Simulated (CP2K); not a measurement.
# CH4ClSi (SMILES C[SiH]Cl): PM3

Aim: the energy change on altering one bond length of CH4ClSi at PM3, from 2 runs. 

The calculation is run with CP2K 2026.2.

1 further run of the same task is left out (it didn't finish).

### 1 The structure to begin with

The species is CH4ClSi (7 atoms), meant as a doublet with charge 0. SMILES: `C[SiH]Cl`. Geometry: relaxed at PBE0-D4/def2-TZVP.

Bond lengths: C1–Si2 1.866 Å, Si2–Cl3 2.064 Å, C1–H4 1.093 Å, C1–H5 1.094 Å, C1–H6 1.091 Å, Si2–H7 1.491 Å. Angles: C1–Si2–Cl3 109.5°, C1–Si2–H7 111.8°, Cl3–Si2–H7 107.0°, Si2–C1–H4 109.9°, Si2–C1–H5 110.0°, Si2–C1–H6 110.9°, H4–C1–H5 108.7°, H4–C1–H6 108.7°, H5–C1–H6 108.6°.

### 2 Energy and forces at PM3

The input, molecule.xyz:

```xyz
7

C     -0.636800     0.463300    -0.329000
Si     1.003800    -0.393300    -0.087600
Cl     0.685200    -2.302900     0.627600
H     -0.475300     1.484500    -0.682800
H     -1.182000     0.503000     0.618400
H     -1.249200    -0.066600    -1.060300
H      1.854400     0.312100     0.913700
```

The input, qs.inp:

```
&GLOBAL
    PROJECT_NAME qs
    RUN_TYPE ENERGY_FORCE
    PRINT_LEVEL MEDIUM
&END

&FORCE_EVAL
    METHOD Quickstep
    &DFT
        MULTIPLICITY 2
        UKS T
        # Quickstep
        &QS
            METHOD PM3
            EPS_DEFAULT 1.0E-10
            &SE
                &COULOMB
                    CUTOFF [angstrom] 50
                    RC_RANGE [angstrom] 0
                &END
                &EXCHANGE
                    CUTOFF [angstrom] 50
                    RC_RANGE [angstrom] 0
                &END
            &END
        &END
        &POISSON
            PERIODIC NONE
            POISSON_SOLVER ANALYTIC
        &END
        # SCF settings
        &SCF
            SCF_GUESS ATOMIC
            EPS_SCF 1.0E-07
            MAX_SCF 40
            &OT
                MINIMIZER DIIS
                PRECONDITIONER FULL_SINGLE_INVERSE
            &END
            &OUTER_SCF
                EPS_SCF 1.0E-07
                MAX_SCF 8
            &END
        &END
        # extra output
        &PRINT
            &MOMENTS
                PERIODIC F
                REFERENCE COM
                MAX_MOMENT 1
            &END
            &MO_CUBES
                NLUMO 3
                NHOMO -1
                WRITE_CUBE F
            &END
            &HIRSHFELD OFF
            &END
        &END
    &END
    &SUBSYS
        &CELL
            ABC 11.1 11.8 10
            PERIODIC NONE
        &END
        &TOPOLOGY
            COORD_FILE_NAME molecule.xyz
            COORD_FILE_FORMAT XYZ
            &CENTER_COORDINATES
            &END
        &END
    &END
    &PRINT
        &FORCES ON
        &END
    &END
&END
```

On the command line:

```bash
$ OMP_NUM_THREADS=1 cp2k.psmp -i qs.inp -o qs.out
```

The program printed:

```text
CP2K| version string:                                       CP2K version 2026.2
[...]
 GLOBAL| Method name                                                        CP2K
[...]
 GLOBAL| Run type                                                   ENERGY_FORCE
[...]
                             - Atoms:                                          7
[...]
                             - Spherical basis functions:                     16
[...]
 Number of electrons:                                                         10
[...]
     1 OT DIIS     0.80E-01    0.0     0.16714506       -18.0896856370 -1.81E+01
[...]
     5 OT DIIS     0.80E-01    0.0     0.00000008       -20.9421834862 -2.42E-12
  *** SCF run converged in     5 steps ***
  Core-core repulsion energy [eV]:                            721.22686157499277
  Core Hamiltonian energy [eV]:                              -843.22332418473854
  Two-electron integral energy [eV]:                         -895.73866205343154
  Electronic energy [eV]:                                   -1291.09265521145426
  Total energy [eV]:                                         -569.86579363646160
  Atomic reference energy [eV]:                               568.91163987503558
  Heat of formation [kcal/mol]:                               -22.00331019767059
[...]
 SE_DIPOLE| Moment [Debye]          0.40513593      -2.24485144       0.61762108
 SE_DIPOLE| Derivative [a.u.]       0.00000000       0.00000000       0.00000000
 *** WARNING in qs_scf_post_se.F:140 :: Printing of MO cube files not ***
 *** implemented for Semi-Empirical method.                           ***
 ENERGY| Total FORCE_EVAL ( QS ) energy [hartree]            -20.942183486166059
 FORCES| Atomic forces [hartree/bohr]
 FORCES|   Atom     x               y               z               |f|
 FORCES|      1  1.25558899E-02 -5.98223363E-03 -1.77919007E-04   1.39093187E-02
 FORCES|      2 -7.82598597E-03  7.79824650E-04  7.69744400E-03   1.10047638E-02
 FORCES|      3  7.50552706E-04  1.16870137E-03 -3.01267597E-03   3.31744009E-03
 FORCES|      4 -2.23662747E-03  1.47559574E-03 -4.35461502E-04   2.71468450E-03
 FORCES|      5 -2.44920208E-03  1.29259346E-03 -1.25793064E-04   2.77222159E-03
 FORCES|      6 -2.63619614E-03  6.91433399E-04 -8.70419833E-04   2.86098601E-03
 FORCES|      7  1.84156902E-03  5.74085014E-04 -3.07517462E-03   3.63010317E-03
 FORCES| Sum    -2.42861287E-17 -4.16333634E-17 -5.55111512E-17
 FORCES| Total atomic force                                       7.35162629E-17
[...]
```

Wall time 2.3 s (1 thread of Arm Neoverse N1, shared host); peak memory 0.14 GiB.

### 3 The distorted shape

The input, molecule.xyz:

```xyz
7

C     -0.934490     0.216427    -0.679431
Si     0.706110    -0.640173    -0.438031
Cl     0.387510    -2.549773     0.277169
H     -0.772990     1.237627    -1.033231
H     -1.479690     0.256127     0.267969
H     -1.546890    -0.313473    -1.410731
H      1.854400     0.312100     0.913700
```

The input, mol.inp:

```
&global
  project_name mol
  run_type ENERGY_FORCE
  print_level MEDIUM
&end global

&force_eval
  method QS
  &dft
    multiplicity 2
    spin_polarized T
    &qs
      method PM3
      eps_default 1.0E-10
      &se
        &coulomb
          cutoff [angstrom] 50
          rc_range [angstrom] 0
        &end coulomb
        &exchange
          cutoff [angstrom] 50
          rc_range [angstrom] 0
        &end exchange
      &end se
    &end qs
    &poisson
      periodic NONE
      poisson_solver ANALYTIC
    &end poisson
    &scf
      scf_guess ATOMIC
      eps_scf 1.0E-07
      max_scf 40
      &ot
        minimizer DIIS
        preconditioner FULL_SINGLE_INVERSE
      &end ot
      &outer_scf
        eps_scf 1.0E-07
        max_scf 8
      &end outer_scf
    &end scf
    &print
      &moments
        periodic F
        reference COM
        max_moment 1
      &end moments
      &mo_cubes
        nlumo 3
        nhomo -1
        write_cube F
      &end mo_cubes
      &hirshfeld OFF
      &end hirshfeld
    &end print
  &end dft
  &subsys
    &cell
      abc 11.4 11.8 10.3
      periodic NONE
    &end cell
    &topology
      coord_file_name molecule.xyz
      coord_file_format XYZ
      &center_coordinates
      &end center_coordinates
    &end topology
  &end subsys
  &print
    &forces ON
    &end forces
  &end print
&end force_eval
```

On the command line:

```bash
$ OMP_NUM_THREADS=1 cp2k.psmp mol.inp > mol.out
```

The program printed:

```text
CP2K| version string:                                       CP2K version 2026.2
[...]
 GLOBAL| Method name                                                        CP2K
[...]
 GLOBAL| Run type                                                   ENERGY_FORCE
[...]
                             - Atoms:                                          7
[...]
                             - Spherical basis functions:                     16
[...]
 Number of electrons:                                                         10
[...]
     1 OT DIIS     0.80E-01    0.0     0.16760606       -18.1078566881 -1.81E+01
[...]
     7 OT DIIS     0.80E-01    0.0     0.00000005       -20.8909805359 -2.42E-12
  *** SCF run converged in     7 steps ***
  Core-core repulsion energy [eV]:                            710.07439198246936
  Core Hamiltonian energy [eV]:                              -842.84607929439539
  Two-electron integral energy [eV]:                         -871.40160638302382
  Electronic energy [eV]:                                   -1278.54688248590742
  Total energy [eV]:                                         -568.47249050343794
  Atomic reference energy [eV]:                               568.91163987503558
  Heat of formation [kcal/mol]:                                10.12702589143673
[...]
 SE_DIPOLE| Moment [Debye]          0.74935702      -2.08516480       0.72414539
 SE_DIPOLE| Derivative [a.u.]       0.00000000       0.00000000       0.00000000
 *** WARNING in qs_scf_post_se.F:140 :: Printing of MO cube files not ***
 *** implemented for Semi-Empirical method.                           ***
 ENERGY| Total FORCE_EVAL ( QS ) energy [hartree]            -20.890980535945044
 FORCES| Atomic forces [hartree/bohr]
 FORCES|   Atom     x               y               z               |f|
 FORCES|      1  1.42750371E-02 -6.79551554E-03  1.80686044E-03   1.59129023E-02
 FORCES|      2  3.04713068E-02  3.04456890E-02  4.88666651E-02   6.51413192E-02
 FORCES|      3  9.84525478E-04  4.49165705E-03 -2.82428456E-03   5.39637441E-03
 FORCES|      4 -2.15509188E-03  1.51633575E-03 -4.61889736E-04   2.67526396E-03
 FORCES|      5 -2.77780227E-03  1.42261503E-03 -6.28247012E-05   3.12153262E-03
 FORCES|      6 -2.82883102E-03  5.71945899E-04 -1.05650973E-03   3.07337271E-03
 FORCES|      7 -3.79691442E-02 -3.16527272E-02 -4.62680168E-02   6.77073144E-02
 FORCES| Sum    -8.32667268E-17  1.52655666E-16  5.55111512E-17
 FORCES| Total atomic force                                       1.82533800E-16
[...]
```

It took 2.1 s on 1 thread of Arm Neoverse N1, shared host; peak memory 0.14 GiB.

### 4 Summary of results

Level: PM3.

| quantity | value |
| --- | --- |
| first shape: total energy | -20.94218 Eh |
| first shape: dipole moment | 2.36 D |
| first shape: heat of formation at this unrelaxed shape | -22.0 kcal/mol |
| first shape: largest force on an atom | 0.715 eV/Å |
| distorted shape: total energy | -20.89098 Eh |
| distorted shape: dipole moment | 2.33 D |
| distorted shape: heat of formation at this unrelaxed shape | 10.1 kcal/mol |
| distorted shape: largest force on an atom | 3.482 eV/Å |
| energy change with the Si2–H7 bond stretched from 1.491 to 2.013 Å | 1.393 eV |

What this shows: With the Si2–H7 bond stretched from 1.491 to 2.013 Å the energy rises by 1.39 eV (134 kJ/mol). The first shape isn't relaxed at this level, so the change isn't measured from a minimum. The largest force (first shape) is 0.72 eV/Å: the shape isn't a stationary point for this species at this level.
